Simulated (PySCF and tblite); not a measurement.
The numbers below are computed, except where a source is named.
C₄H₈F₂, numbered as in [CH3:1][C@@H:2]([F:3])[C@H:4]([CH3:5])[F:6].

Free energies: B3LYP-D3(BJ)/def2-TZVP (IEF-PCM, chloroform) on PBE0-D3(BJ)/def2-SVP structures plus GFN2-xTB thermal terms, symmetry and mirror images included. Conformers within 2.5 kcal/mol (GFN2-xTB free energy) were kept, 4 at most. Codes: tblite and PySCF.

Rotational constants are equilibrium values for the commonest isotopes; dipoles come from the energy level named and are polarised by its solvent model.

Torsions listed: F3–C2–C4–F6. Of a mirror pair one member is shown.

| conformer | shape | symmetry |
| --- | --- | --- |
| 1 | 73° | C1 (pair) |
| 2 | 180° | Ci |

Question: Give the rotational constants and dipole components.

Answer: 
| conformer | A (MHz) | B (MHz) | C (MHz) | abs μa (D) | abs μb (D) | abs μc (D) | κ | Ic−Ia−Ib (u Å²) |
| --- | --- | --- | --- | --- | --- | --- | --- | --- |
| 1 | 4755 | 2597 | 2407 | 1.28 | 2.57 | 1.50 | -0.84 | -91.0 |
| 2 | 4598 | 3048 | 1976 | 0.00 | 0.00 | 0.00 | -0.18 | -20.0 |

Question: Which type of transition is strongest for conformer 1?

Answer: b-type, since that component is clearly the largest; the top is near-prolate.

Timing: the calculation behind this (14 atoms in its input) took 6.4 min of wall time on one thread of Intel Xeon at 2.5 GHz. The host was shared with other jobs.
